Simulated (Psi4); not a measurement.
**A Psi4 job on H3OSi (SMILES [O][SiH3])**

Aim: the charge distribution of H3OSi.

Program for the calculation: Psi4 1.11.

### 1 Starting point

H3OSi: 5 atoms, total charge 0, spin state doublet. As SMILES, `[O][SiH3]`. Geometry: a GFN2-xTB relaxation, a rough one for these elements and not checked as a minimum.

Bond lengths: O1–Si2 1.530 Å, Si2–H3 1.490 Å, Si2–H4 1.494 Å, Si2–H5 1.496 Å. Angles: O1–Si2–H3 115.3°, O1–Si2–H4 114.5°, O1–Si2–H5 114.3°, H3–Si2–H4 104.6°, H3–Si2–H5 104.2°, H4–Si2–H5 102.6°.

### 2 The run

The input, job.inp:

```
memory 1600 MB

molecule molecule1 {
  0 2
  O
  Si 1 R2
  H 2 R3 1 A3
  H 2 R4 3 A4 1 D4
  H 2 R5 3 A5 4 D5

  R2 = 1.5302
  R3 = 1.489553
  A3 = 115.31641
  R4 = 1.49436
  A4 = 104.5891
  D4 = 126.66222
  R5 = 1.495831
  A5 = 104.18118
  D5 = 107.30643
  symmetry c1
}

set reference uhf
set scf_type df
set mp2_type df
set guess minao
set relativistic x2c

result, w = energy('omp2/3-21G', return_wfn=True)
oeprop(w, 'LOWDIN_CHARGES', 'NO_OCCUPATIONS')
```

The run is started by

```sh
$ psi4 -n 1 job.inp job.out
```

job.out:

```text
Psi4 1.11 release

RuntimeError:
Fatal Error: MINAO is not a valid choice

Printing out the relevant lines from the Psithon --> Python processed input file:
    ""","molecule1")
    core.IO.set_default_namespace("molecule1")
    core.set_global_option("REFERENCE", "uhf")
    core.set_global_option("SCF_TYPE", "df")
    core.set_global_option("MP2_TYPE", "df")
--> core.set_global_option("GUESS", "minao")
    core.set_global_option("RELATIVISTIC", "x2c")
    result, w = energy('omp2/3-21G', return_wfn=True)
    oeprop(w, 'LOWDIN_CHARGES', 'NO_OCCUPATIONS')

!----------------------------------------------------------------------------------!
!                                                                                  !
! Fatal Error: MINAO is not a valid choice                                         !
!                                                                                  !
!----------------------------------------------------------------------------------!

    Psi4 run time: 0:00:00.06
```

It took 1.6 s on 1 thread of Intel Xeon Platinum 8375C at 2.90GHz (Ice Lake), shared host; peak memory 0.14 GiB.

### 3 Reading the log

The input was rejected.

The log says `Fatal Error: MINAO is not a valid choice`. What is wrong: an option has a value that the program doesn't accept.
